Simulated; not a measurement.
Breaking the C1–F2 bond in CF (multiplicity 2 held). Energies count from the point at 1.275 Å.


R- and RO- levels are restricted; in cc, def2 and unpolarised 6-31G sets they are followed outwards from rest. U- levels take the lowest unrestricted solution at each point, which mixes spins at long bonds. Active spaces are followed from rest. Curves can end on different states.

Cores are frozen in the correlated methods.

Codes used: unnamed code (Gaussian orbitals). Each number belongs to the level named beside it.

```tsv
level	energy at R = 5.102 Å (kJ/mol)
RO-MP2/cc-pVDZ	526.7
U-MP2/cc-pVDZ	514.2
RO-SCS-MP2/cc-pVDZ	(withheld)
U-SCS-MP2/cc-pVDZ	496.6
CASSCF(11,8)/cc-pVDZ	(withheld)
SC-NEVPT2 on CASSCF(11,8)/cc-pVDZ	491.4
FIC-NEVPT4(SD) on CASSCF(11,8)/cc-pVDZ	479.1
FIC-MRCISD on CASSCF(11,8)/cc-pVDZ	480.5
FIC-MRCISD+Q on CASSCF(11,8)/cc-pVDZ	482.2
```

Question: Complete the blanks.

Answer: 
- RO-SCS-MP2/cc-pVDZ, energy at R = 5.102 Å (kJ/mol): 426.5
- CASSCF(11,8)/cc-pVDZ, energy at R = 5.102 Å (kJ/mol): 462.3

Doubts at one or more of the structures used: a restricted determinant that unrestricted orbitals would lower (RO-MP2/cc-pVDZ, RO-SCS-MP2/cc-pVDZ); a spin-contaminated determinant (U-MP2/cc-pVDZ, U-SCS-MP2/cc-pVDZ).

The program is an electronic-structure code.
